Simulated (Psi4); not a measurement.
# [PO3]− (metaphosphate (po31-) (8ci,9ci)): M06-L/def2-SVPD

Aim: the vertical ionisation energy of [PO3]− (metaphosphate (po31-) (8ci,9ci)) at M06-L/def2-SVPD, from 2 runs. 

The results are computed with Psi4 1.11.

6 further runs of the same task are left out: 6 that didn't finish.

**1. Starting point**

The species is [PO3]− (4 atoms), meant as a singlet with charge -1. SMILES: `O=P(=O)[O-]`. Geometry: relaxed at GFN2-xTB.

Bond lengths: O1–P2 1.482 Å, P2–O3 1.482 Å, P2–O4 1.482 Å. Angles: O1–P2–O3 120.0°, O1–P2–O4 120.0°, O3–P2–O4 120.0°.

**2. A single-point energy at M06-L/def2-SVPD**

The input, o3p.json:

```json
{
  "schema_name": "qcschema_input",
  "schema_version": 1,
  "molecule": {
    "schema_name": "qcschema_molecule",
    "schema_version": 2,
    "symbols": ["O", "P", "O", "O"],
    "geometry": [1.09596556, -0.79262673, -2.45173067, 0.00062361, 0.00086927, -0.00024566, -1.99747831, 1.96111998, 0.07184739, 0.90090803, -1.16934363, 2.38012895],
    "molecular_charge": -1,
    "molecular_multiplicity": 1,
    "fix_symmetry": "c1",
    "fix_com": true,
    "fix_orientation": true
  },
  "driver": "energy",
  "model": {
    "method": "m06-l",
    "basis": "def2-SVPD"
  },
  "keywords": {
    "puream": true,
    "e_convergence": 1e-09,
    "d_convergence": 1e-08,
    "scf_type": "pk",
    "dft_radial_points": 99,
    "dft_spherical_points": 590
  }
}
```

The run is started by

```sh
$ psi4 --qcschema o3p.json -n 1 --memory 1600MB
```

stdout:

```text
[...]
  Running in c1 symmetry.
[...]
  Nuclear repulsion =  168.141609835801773
[...]
  Multiplicity = 1
[...]
  Nalpha       = 20
  Nbeta        = 20
[...]
    Number of basis functions: 93
[...]
   @RKS iter   1:  -566.36324906367543    1.43178e-01   1.23623e-02 ADIIS/DIIS
[...]
   @RKS iter  12:  -566.86371726402831   -3.75167e-12   7.54530e-09 DIIS
[...]
    Orbital Energies [Eh]
    ---------------------
    Doubly Occupied:
       1A    -76.632596     2A    -18.753307     3A    -18.753283
       4A    -18.753219     5A     -6.401102     6A     -4.517299
       7A     -4.511367     8A     -4.511361     9A     -0.798079
      10A     -0.721757    11A     -0.721583    12A     -0.263956
      13A     -0.185847    14A     -0.180585    15A     -0.180577
      16A     -0.096798    17A     -0.096731    18A     -0.084001
      19A     -0.083879    20A     -0.033862
[...]
  @RKS Final Energy:  -566.86371726402831
   => Energetics <=
    Nuclear Repulsion Energy =            168.1416098358017734
    One-Electron Energy =               -1125.9874580424020678
    Two-Electron Energy =                 440.3295513144623783
    DFT Exchange-Correlation Energy =     -49.3474203718904221
    Empirical Dispersion Energy =           0.0000000000000000
    VV10 Nonlocal Energy =                  0.0000000000000000
    Total Energy =                       -566.8637172640283097
[...]
 Multipole Moments:
 ------------------------------------------------------------------------------------
     Multipole            Electronic (a.u.)      Nuclear  (a.u.)        Total (a.u.)
 ------------------------------------------------------------------------------------
 L = 1.  Multiply by 2.5417464519 to convert [e a0] to [Debye]
 Dipole X            :         -0.0041074            0.0045164            0.0004090
 Dipole Y            :         -0.0049478            0.0062360            0.0012882
 Dipole Z            :          0.0005704           -0.0017195           -0.0011491
 Magnitude           :                                                    0.0017741
[...]
```

The result, in JSON:

```text
{
 "driver": "energy",
 "model": {
  "method": "m06-l",
  "basis": "def2-SVPD"
 },
 "success": true,
 "return_result": -566.8637172640283,
 "properties": {
  "calcinfo_nbasis": 93,
  "calcinfo_nmo": 93,
  "calcinfo_nalpha": 20,
  "calcinfo_nbeta": 20,
  "calcinfo_natom": 4,
  "nuclear_repulsion_energy": 168.14160983580177,
  "return_energy": -566.8637172640283,
  "scf_one_electron_energy": -1125.987458042402,
  "scf_two_electron_energy": 440.3295513144624,
  "scf_xc_energy": -49.34742037189042,
  "scf_dipole_moment": [0.0004089896321790576, 0.0012882353561072257, -0.0011491272145686682],
  "scf_total_energy": -566.8637172640283,
  "scf_iterations": 12
 }
}
```

Wall time 23 s (1 thread of Intel Xeon Platinum 8375C at 2.90GHz (Ice Lake), shared host); peak memory 0.82 GiB.

**3. Doublet neutral PO3, same level**

The input, calc.dat:

```
memory 1.6 GB

molecule {
  0 2
  O      0.579960    -0.419440    -1.297400
  P      0.000330     0.000460    -0.000130
  O     -1.057020     1.037780     0.038020
  O      0.476740    -0.618790     1.259510
  symmetry c1
}

set {
  reference            uks
  puream               true
  e_convergence        1e-09
  d_convergence        1e-08
  scf_type             pk
  dft_radial_points    99
  dft_spherical_points 590
  maxiter              200
}

energy('m06-l/def2-SVPD')
```

The run is started by

```sh
$ psi4 calc.dat calc.out -n 1
```

calc.out:

```text
[...]
  Running in c1 symmetry.
[...]
  Nuclear repulsion =  168.141609722148331
[...]
  Multiplicity = 2
[...]
  Nalpha       = 20
  Nbeta        = 19
[...]
    Number of basis functions: 93
[...]
   @UKS iter   1:  -566.43179839081756    7.46278e-02   9.10499e-03 DIIS/ADIIS
[...]
   @UKS iter  12:  -566.70164676778245   -4.45652e-11   8.97876e-09 DIIS
[...]
   @S^2 Observed:                7.586189102E-01
[...]
    Orbital Energies [Eh]
    ---------------------
    Alpha Occupied:
       1A    -76.920195     2A    -19.069728     3A    -19.069601
       4A    -19.069552     5A     -6.688577     6A     -4.804331
       7A     -4.798918     8A     -4.798916     9A     -1.101417
      10A     -1.029081    11A     -1.029045    12A     -0.550138
      13A     -0.474018    14A     -0.473971    15A     -0.462855
      16A     -0.402251    17A     -0.402235    18A     -0.372236
      19A     -0.372230    20A     -0.353549
    Alpha Virtual:
      21A     -0.086139    22A     -0.075610    23A      0.048630
      24A      0.067971    25A      0.067976    26A      0.084031
[...]
  @UKS Final Energy:  -566.70164676778245
   => Energetics <=
    Nuclear Repulsion Energy =            168.1416097221483312
    One-Electron Energy =               -1114.5925815544287616
    Two-Electron Energy =                 428.7227642497481384
    DFT Exchange-Correlation Energy =     -48.9734391852501503
    Empirical Dispersion Energy =           0.0000000000000000
    VV10 Nonlocal Energy =                  0.0000000000000000
    Total Energy =                       -566.7016467677824494
[...]
 Multipole Moments:
 ------------------------------------------------------------------------------------
     Multipole            Electronic (a.u.)      Nuclear  (a.u.)        Total (a.u.)
 ------------------------------------------------------------------------------------
 L = 1.  Multiply by 2.5417464519 to convert [e a0] to [Debye]
 Dipole X            :          0.0012674           -0.0002466            0.0010208
 Dipole Y            :          0.0012169           -0.0003445            0.0008724
 Dipole Z            :          0.0002759            0.0000979            0.0003738
 Magnitude           :                                                    0.0013938
[...]
```

Wall time 36 s (1 thread of Intel Xeon Platinum 8375C at 2.90GHz (Ice Lake), shared host); peak memory 0.83 GiB.

**4. Outcome**

At M06-L/def2-SVPD:

```
                                                             quantity          value
                                         singlet [PO3]−: total energy  -566.86372 Eh
                                          singlet [PO3]−: HOMO energy       -0.92 eV
                                          singlet [PO3]−: LUMO energy        4.12 eV
singlet [PO3]−: HOMO–LUMO gap (to an unbound level, set by the basis)        5.05 eV
                                    doublet neutral PO3: total energy  -566.70165 Eh
                                   doublet neutral PO3: dipole moment         0.00 D
              doublet neutral PO3: HOMO energy (highest over α and β)       -9.62 eV
               doublet neutral PO3: LUMO energy (lowest over α and β)       -7.89 eV
                                            doublet neutral PO3: ⟨S²⟩          0.759
                  vertical detachment energy (to the doublet neutral)       4.410 eV
```

**Reading.** The vertical ionisation energy comes to 4.41 eV (102 kcal/mol). The negative HOMO energy of the first species, 0.92 eV, lies 3.49 eV below that difference.
